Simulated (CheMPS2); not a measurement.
# DMRG/STO-3G run of CH6Si (methylsilane)

What is the energy change on altering one bond length of CH6Si (methylsilane) at DMRG/STO-3G? 

The results are computed with CheMPS2 1.8.12.

1 further run of the same task is left out (it didn't finish).

### 1 Starting point

The species is CH6Si (8 atoms), meant as a singlet with charge 0. As SMILES, `C[SiH3]`. The coordinates come from a PBE0-D4/def2-TZVP relaxation.

Bond lengths: C1–Si2 1.871 Å, C1–H3 1.092 Å, C1–H4 1.092 Å, C1–H5 1.092 Å, Si2–H6 1.488 Å, Si2–H7 1.488 Å, Si2–H8 1.488 Å. Some angles: C1–Si2–H6 110.7°, C1–Si2–H7 110.7°, C1–Si2–H8 110.7°, Si2–C1–H3 110.8°, Si2–C1–H4 110.8°, Si2–C1–H5 110.8°, H6–Si2–H7 108.2°, H6–Si2–H8 108.2°, H7–Si2–H8 108.2°, H3–C1–H4 108.1°.

### 2 The energy at DMRG/STO-3G

integrals.py

```python
from pyscf import ao2mo, cc, dft, gto, mcscf, mp, scf
from pyscf.tools import fcidump

mol = gto.M(atom="""
C
Si 1 1.870687
H 1 1.092228 2 110.80189
H 1 1.092235 3 108.10966 2 121.59509
H 1 1.092237 3 108.10933 4 116.80952
H 2 1.488108 1 110.7078 3 -59.98094
H 2 1.488112 6 108.20723 1 121.48456
H 2 1.488111 6 108.20759 7 117.03026
""", basis="sto-3g", verbose=3)
print("basis functions = %d" % (mol.nao))
mf = scf.RHF(mol)
mf.conv_tol = 1e-10
mf.max_cycle = 200
mf.kernel()
if not mf.converged:
    mf = mf.newton().run(mf.mo_coeff, mf.mo_occ)
print("E(HF) = %.10f" % (mf.e_tot))
# single-reference ladder for comparison
ref = mf
pt = mp.MP2(ref, frozen=6).run()
mycc = cc.CCSD(ref, frozen=6)
mycc.max_cycle = 150
mycc.kernel()
print("MP2 total energy = %.10f" % (pt.e_tot))
if mycc.converged:
    print(f"E(CCSD) = {mycc.e_tot:.10f}")
    print("E(CCSD(T)) = %.10f" % (mycc.e_tot + mycc.ccsd_t()))
    print(f"T1 diagnostic = {mycc.get_t1_diagnostic():.4f}")
# a few density functionals on the same geometry and basis
ks = dft.RKS(mol, xc="camb3lyp").set(conv_tol=1e-9, verbose=3).run()
if ks.converged:
    print("E(CAM-B3LYP) = %.8f" % (ks.e_tot))
ks = dft.RKS(mol, xc="r2scan").set(conv_tol=1e-9, verbose=3).run()
if ks.converged:
    print("E(r2SCAN) = %.8f" % (ks.e_tot))
ks = dft.RKS(mol, xc="bhandhlyp").set(conv_tol=1e-9, verbose=3).run()
if ks.converged:
    print(f"E(BHLYP) = {ks.e_tot:.8f}")
# FCIDUMP for the DMRG program
cas = mcscf.CASCI(mf, 14, 14)
h1, ecore = cas.get_h1eff()
fcidump.from_integrals("FCIDUMP", h1, cas.get_h2eff(), 14, 14, nuc=ecore, ms=0)
```

dmrg.input

```
FCIDUMP = FCIDUMP
GROUP = 0
MULTIPLICITY = 1
NELECTRONS = 14
IRREP = 0
EXCITATION = 0
SWEEP_STATES = 50, 100, 150, 200, 200
SWEEP_ENERGY_CONV = 1e-04, 1e-04, 1e-04, 1e-04, 1e-06
SWEEP_MAX_SWEEPS = 2, 4, 4, 2, 6
SWEEP_NOISE_PREFAC = 0.5, 0.05, 0.05, 0.005, 0.0
SWEEP_DVDSON_RTOL = 3e-05, 3e-05, 3e-05, 3e-05, 3e-06
NOCC = 0
NACT = 14
NVIR = 0
MOLCAS_FIEDLER = TRUE
PRINT_CORR = TRUE
TMP_FOLDER = .
```

Command:

```
python integrals.py && chemps2 --file=dmrg.input
```

What it wrote:

```text
$ python integrals.py
basis functions = 20
converged SCF energy = -326.504868398557
E(HF) = -326.5048683986
E(RMP2) = -326.601491762652  E_corr = -0.096623364094173
E(SCS-RMP2) = -326.615366067125  E_corr = -0.110497668567813
E(CCSD) = -326.6398143911818  E_corr = -0.1349459926244839
MP2 total energy = -326.6014917627
E(CCSD) = -326.6398143912
CCSD(T) correction = -0.000716485049116346
E(CCSD(T)) = -326.6405308762
T1 diagnostic = 0.0031
converged SCF energy = -327.329426296998
E(CAM-B3LYP) = -327.32942630
converged SCF energy = -327.331103015723
E(r2SCAN) = -327.33110302
converged SCF energy = -327.355165788905
E(BHLYP) = -327.35516579

$ chemps2 --file=dmrg.input

Running chemps2 version 1.8.12 () with the following options:

   FCIDUMP            = FCIDUMP
   GROUP              = c1
   MULTIPLICITY       = 1
   NELECTRONS         = 14
   IRREP              = A
   EXCITATION         = 0
   SWEEP_STATES       = [ 50 ; 100 ; 150 ; 200 ; 200 ]
   SWEEP_ENERGY_CONV  = [ 0.0001 ; 0.0001 ; 0.0001 ; 0.0001 ; 1e-06 ]
   SWEEP_MAX_SWEEPS   = [ 2 ; 4 ; 4 ; 2 ; 6 ]
   SWEEP_NOISE_PREFAC = [ 0.5 ; 0.05 ; 0.05 ; 0.005 ; 0 ]
   SWEEP_DVDSON_RTOL  = [ 3e-05 ; 3e-05 ; 3e-05 ; 3e-05 ; 3e-06 ]
   NOCC               = [ 0 ]
   NACT               = [ 14 ]
   NVIR               = [ 0 ]
   MOLCAS_2RDM        =
   MOLCAS_3RDM        =
   MOLCAS_F4RDM       =
   MOLCAS_FOCK        =
   MOLCAS_FIEDLER     = TRUE
   MOLCAS_MPS         = FALSE
   MOLCAS_STATE_AVG   = FALSE
   PRINT_CORR         = TRUE
   TMP_FOLDER         = .

CheMPS2::Hamiltonian : Reading FCIDUMP file FCIDUMP
CheMPS2::Hamiltonian : Finished reading FCIDUMP file FCIDUMP
   EdmistonRuedenberg::FiedlerGlobal : Cost function at start = 203.593052897623
   EdmistonRuedenberg::FiedlerGlobal : Cost function at end   = 121.483984682282
   EdmistonRuedenberg::FiedlerGlobal : Reordering = [ 10, 5, 4, 7, 8, 9, 1, 6, 0, 3, 2, 11, 12, 13 ].

   CheMPS2: a spin-adapted implementation of DMRG for ab initio quantum chemistry

   Stats: nIt(DAVIDSON) = 14
Energy at sites (12, 13) is -321.082128537686
   Stats: nIt(DAVIDSON) = 28
Energy at sites (11, 12) is -321.899466664582
   Stats: nIt(DAVIDSON) = 18
Energy at sites (10, 11) is -322.743894861819
   Stats: nIt(DAVIDSON) = 14
Energy at sites (9, 10) is -323.434925510377
   Stats: nIt(DAVIDSON) = 14
Energy at sites (8, 9) is -323.925736467131
   Stats: nIt(DAVIDSON) = 14
Energy at sites (7, 8) is -324.158907069644
   Stats: nIt(DAVIDSON) = 19
Energy at sites (6, 7) is -324.853234245495
   Stats: nIt(DAVIDSON) = 12
Energy at sites (5, 6) is -325.342538344941
   Stats: nIt(DAVIDSON) = 16
Energy at sites (4, 5) is -325.80646005444
   Stats: nIt(DAVIDSON) = 13
Energy at sites (3, 4) is -326.621293771444
   Stats: nIt(DAVIDSON) = 5
Energy at sites (2, 3) is -326.62112593119
   Stats: nIt(DAVIDSON) = 1
Energy at sites (1, 2) is -326.62112593119
******************************************************************
***  Information on left sweep 0 of instruction 0:
***     Elapsed wall time        = 6.122452 seconds
***     Minimum energy           = -326.621293771444
***     Maximum discarded weight = 0
******************************************************************
   Stats: nIt(DAVIDSON) = 1
Energy at sites (0, 1) is -326.62112593119
   Stats: nIt(DAVIDSON) = 1
Energy at sites (1, 2) is -326.62112593119
   Stats: nIt(DAVIDSON) = 1
Energy at sites (2, 3) is -326.62112593119
   Stats: nIt(DAVIDSON) = 6
Energy at sites (3, 4) is -326.621293771851
   Stats: nIt(DAVIDSON) = 7
Energy at sites (4, 5) is -326.623052216896
   Stats: nIt(DAVIDSON) = 8
Energy at sites (5, 6) is -326.625820428354
   Stats: nIt(DAVIDSON) = 7
Energy at sites (6, 7) is -326.630045971908
   Stats: nIt(DAVIDSON) = 6
Energy at sites (7, 8) is -326.631024704101
   Stats: nIt(DAVIDSON) = 7
Energy at sites (8, 9) is -326.632227417219
   Stats: nIt(DAVIDSON) = 6
Energy at sites (9, 10) is -326.634000388081
   Stats: nIt(DAVIDSON) = 3
Energy at sites (10, 11) is -326.633929685831
   Stats: nIt(DAVIDSON) = 1
Energy at sites (11, 12) is -326.633929685831
******************************************************************
***  Information on right sweep 0 of instruction 0:
***     Elapsed wall time        = 1.215103 seconds
***     Minimum energy           = -326.634000388081
***     Maximum discarded weight = 4.65581639481855e-05
***     Energy difference with respect to previous leftright sweep = 326.633929685831
******************************************************************
[... 12 site updates ...]
******************************************************************
***  Information on left sweep 1 of instruction 0:
***     Elapsed wall time        = 0.754118 seconds
***     Minimum energy           = -326.635621326734
***     Maximum discarded weight = 6.63336498509362e-05
[... 5 lines left out ...]
***     Minimum energy           = -326.635636021913
***     Maximum discarded weight = 6.63053340756478e-05
[... 7 lines left out ...]
***     Maximum discarded weight during the last sweep     = 6.63053340756478e-05
[... 5 lines left out ...]
***     Minimum energy           = -326.638476953057
***     Maximum discarded weight = 8.16458761500842e-06
[... 5 lines left out ...]
***     Minimum energy           = -326.639931233695
***     Maximum discarded weight = 2.36061835820815e-05
[... 6 lines left out ...]
***     Minimum energy           = -326.640099074472
***     Maximum discarded weight = 3.64055500581496e-05
[... 5 lines left out ...]
***     Minimum energy           = -326.640100133954
***     Maximum discarded weight = 3.62039725365667e-05
[... 7 lines left out ...]
***     Maximum discarded weight during the last sweep     = 3.62039725365667e-05
[... 5 lines left out ...]
***     Minimum energy           = -326.64037588208
***     Maximum discarded weight = 9.13953548000593e-06
[... 5 lines left out ...]
***     Minimum energy           = -326.640422707537
***     Maximum discarded weight = 1.26224904926194e-05
[... 6 lines left out ...]
***     Minimum energy           = -326.640425758071
***     Maximum discarded weight = 1.234401765251e-05
[... 5 lines left out ...]
***     Minimum energy           = -326.64043457134
***     Maximum discarded weight = 1.27320902327004e-05
[... 7 lines left out ...]
***     Maximum discarded weight during the last sweep     = 1.27320902327004e-05
[... 5 lines left out ...]
***     Minimum energy           = -326.640552840074
***     Maximum discarded weight = 4.97281347647197e-06
[... 5 lines left out ...]
***     Minimum energy           = -326.640580826959
***     Maximum discarded weight = 7.88870256875995e-06
[... 6 lines left out ...]
***     Minimum energy           = -326.640590893059
***     Maximum discarded weight = 8.44100777715704e-06
[... 5 lines left out ...]
***     Minimum energy           = -326.640597594036
***     Maximum discarded weight = 8.83376610624725e-06
[... 7 lines left out ...]
***     Maximum discarded weight during the last sweep     = 8.83376610624725e-06
[... 5 lines left out ...]
***     Minimum energy           = -326.640599643257
***     Maximum discarded weight = 8.91464633700855e-06
[... 5 lines left out ...]
***     Minimum energy           = -326.640602166126
***     Maximum discarded weight = 9.06679855287444e-06
[... 6 lines left out ...]
***     Minimum energy           = -326.640602326539
***     Maximum discarded weight = 9.08489259338414e-06
[... 5 lines left out ...]
***     Minimum energy           = -326.64060241545
***     Maximum discarded weight = 9.09710805880771e-06
[... 6 lines left out ...]
***     Minimum energy encountered during the last sweep   = -326.64060241545
***     Maximum discarded weight during the last sweep     = 9.09710805880771e-06
******************************************************************
********************************************
***  2-RDM and Correlations calculation  ***
********************************************
   N(N-1)                     = 182
   Double trace of DMRG 2-RDM = 182
   Econst + 0.5 * trace(2DM-A * Ham) = -326.640568686829
   NOON of irrep A = [ 1.98542336384677 , 1.98193225081755 , 1.97551645418854 , 1.9755094097155 , 1.96932974438068 , 1.96884647376463 , 1.96884173120632 , 0.0349676535379984 , 0.0261589173802782 , 0.0261543746481387 , 0.0227607011066933 , 0.0220452264414532 , 0.0220399747932446 , 0.0204737241722246 ].
   Single-orbital entropies (Hamiltonian index order is used!) = [ 0.0845185625471663 , 0.0952303606188573 , 0.114128776889019 , 0.114157438373223 , 0.134584692033122 , 0.13459352218545 , 0.13651356714795 , 0.158939269215093 , 0.121930729732525 , 0.121927314566289 , 0.114381375230714 , 0.108262329532064 , 0.10824870873205 , 0.101689937499374 ].
   Idistance(0) = 1.19557604863155
   Idistance(1) = 4.01040802972444
   Idistance(2) = 18.9762635671658
***************************************************
***  Timing information 2-RDM and Correlations  ***
***************************************************
***     Elapsed wall time        = 1.111225 seconds
***************************************************
--------------------------------------------------------
Spin correlation function = 4 * ( < S_i^z S_j^z > - < S_i^z > * < S_j^z > )
Hamiltonian index order is used!

   Columns 1 to 8

    0.011678   -0.000710   -0.003117   -0.003118   -0.000453   -0.000453   -0.002791   -0.000383
   -0.000710    0.013278   -0.000840   -0.000840   -0.003954   -0.003954   -0.002322   -0.001723
   -0.003117   -0.000840    0.013185   -0.003194   -0.000689   -0.001970   -0.002106    0.000443
[... 10 lines of this table left out ...]
   -0.001826   -0.000293    0.000546    0.000546    0.000023    0.000023    0.000039   -0.000607

   Columns 9 to 14

   -0.000030   -0.000030   -0.000273    0.000754    0.000754   -0.001826
    0.000320    0.000322    0.000345    0.000185    0.000185   -0.000293
   -0.000289    0.000006    0.000317    0.000173   -0.002465    0.000546
[... 10 lines of this table left out ...]
   -0.000621   -0.000621   -0.000431   -0.004368   -0.004370    0.011961

--------------------------------------------------------
Spin-flip correlation function = < S_i^+ S_j^- > + < S_i^- S_j^+ >
Hamiltonian index order is used!

   Columns 1 to 8

    0.011678   -0.000710   -0.003117   -0.003118   -0.000453   -0.000453   -0.002791   -0.000383
   -0.000710    0.013278   -0.000840   -0.000840   -0.003954   -0.003954   -0.002322   -0.001723
   -0.003117   -0.000840    0.013185   -0.003194   -0.000689   -0.001970   -0.002106    0.000443
[... 10 lines of this table left out ...]
   -0.001826   -0.000293    0.000546    0.000546    0.000023    0.000023    0.000039   -0.000607

   Columns 9 to 14

   -0.000030   -0.000030   -0.000273    0.000754    0.000754   -0.001826
    0.000320    0.000322    0.000345    0.000185    0.000185   -0.000293
   -0.000289    0.000006    0.000317    0.000173   -0.002465    0.000546
[... 10 lines of this table left out ...]
   -0.000621   -0.000621   -0.000431   -0.004368   -0.004370    0.011961

--------------------------------------------------------
Density correlation function = < n_i n_j > - < n_i > * < n_j >
Hamiltonian index order is used!

   Columns 1 to 8

    0.018454    0.000735    0.003406    0.003407    0.000479    0.000479    0.003220   -0.004563
    0.000735    0.021652    0.000929    0.000932    0.004032    0.004032    0.002500   -0.011626
    0.003406    0.000929    0.035196    0.003236    0.000760    0.001998    0.002830   -0.002318
[... 10 lines of this table left out ...]
   -0.011526   -0.002987   -0.008718   -0.008714   -0.001033   -0.001034   -0.007341    0.000873

   Columns 9 to 14

   -0.000771   -0.000771   -0.003174   -0.004687   -0.004686   -0.011526
   -0.006034   -0.006037   -0.005508   -0.001311   -0.001310   -0.002987
   -0.005231   -0.001225   -0.001515   -0.004725   -0.024623   -0.008718
[... 10 lines of this table left out ...]
    0.000671    0.000670    0.000614    0.004567    0.004569    0.029388

--------------------------------------------------------
Singlet diradical correlation function = < d_i,up d_j,down > + < d_i,down d_j,up > - < d_i,up > * < d_j,down > - < d_i,down > * < d_j,up >
Hamiltonian index order is used!

   Columns 1 to 8

   -0.000068    0.000714    0.003206    0.003207    0.000459    0.000459    0.002942    0.001490
    0.000714   -0.000088    0.000871    0.000872    0.003943    0.003943    0.002381    0.005198
    0.003206    0.000871   -0.000087    0.003171    0.000718    0.001971    0.002400    0.000705
[... 10 lines of this table left out ...]
    0.003834    0.000811    0.002080    0.002080    0.000310    0.000310    0.001264    0.000719

   Columns 9 to 14

    0.000268    0.000268    0.001169    0.001297    0.001297    0.003834
    0.001878    0.001878    0.001116    0.000410    0.000410    0.000811
    0.001203    0.000455    0.000484    0.001423    0.005588    0.002080
[... 10 lines of this table left out ...]
    0.000637    0.000637    0.000512    0.004408    0.004410   -0.000072

--------------------------------------------------------
Two-orbital mutual information = 0.5 * ( s1(i) + s1(j) - s2(i,j) ) * ( 1 - delta(i,j) )
Hamiltonian index order is used!

   Columns 1 to 8

    0           0.001215    0.007080    0.007084    0.000425    0.000491    0.006263    0.003760
    0.001215    0           0.001108    0.001106    0.008730    0.009063    0.005061    0.017969
    0.007080    0.001108    0           0.006276    0.000743    0.003162    0.004092    0.001587
[... 10 lines of this table left out ...]
    0.017241    0.002124    0.011300    0.011295    0.000437    0.000437    0.006365    0.000792

   Columns 9 to 14

    0.000323    0.000323    0.002708    0.006076    0.006075    0.017241
    0.007465    0.007469    0.005933    0.000812    0.000811    0.002124
    0.004017    0.000625    0.001059    0.004859    0.039086    0.011300
[... 10 lines of this table left out ...]
    0.000667    0.000656    0.000530    0.010392    0.010820    0

--------------------------------------------------------
```

It took 70 s on 1 thread of Arm Neoverse V2, shared host; peak memory 0.2 GiB.

(Part 1 of 2 ends here.)
